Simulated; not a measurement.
The molecule BF, closed-shell singlet (the spin of the measured ground state).

D_e counts from the fitted minimum to each atom's lowest state at the same level, without counterpoise. The singlet is restricted.

Correlated levels freeze the cores. CBS(a, b) extrapolates the correlation energy as X⁻³ and adds the Hartree–Fock energy of set b.

Codes used: the program. Values without a source in brackets are computed.

The comparison value is 7.883 eV (CCSD(T)/CBS(aug-cc-pVQZ, aug-cc-pV5Z)). It is a level with limits of its own, not the exact answer.

Problem. Order these levels by how close they come to the comparison value for the bond energy D_e, closest first: r2SCAN/def2-TZVPP, B3LYP/def2-TZVPP, BHLYP/def2-TZVPP, CCSD(T)/def2-QZVPP, CCSD(T)/aug-cc-pVTZ. Give each level's value less the comparison value.

Solution. r2SCAN/def2-TZVPP (-0.052 eV), CCSD(T)/def2-QZVPP (-0.072 eV), B3LYP/def2-TZVPP (-0.079 eV), CCSD(T)/aug-cc-pVTZ (-0.169 eV), BHLYP/def2-TZVPP (-0.458 eV)
